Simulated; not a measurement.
## Zinc-blende CuI: elastic constant C44 by level of theory

No measured value is used here.

```json
[
 {"level (code)": "LDA", "value (GPa)": "26.8", "cell (Å³/atom)": "25.18"},
 {"level (code)": "PBE", "value (GPa)": "[?]", "cell (Å³/atom)": "28.08"},
 {"level (code)": "PBEsol", "value (GPa)": "24.1", "cell (Å³/atom)": "26.19"},
 {"level (code)": "r²SCAN", "value (GPa)": "22.8", "cell (Å³/atom)": "27.31"}
]
```

Problem. Some entries are withheld; supply them.

Solution. 
- PBE, value (GPa): 21.7

Each level is taken at its own relaxed cell. Cutoffs differ between the levels. The program's density-functional and Hartree–Fock values are scalar-relativistic unless marked +SOC, with PAW data made under PBE.
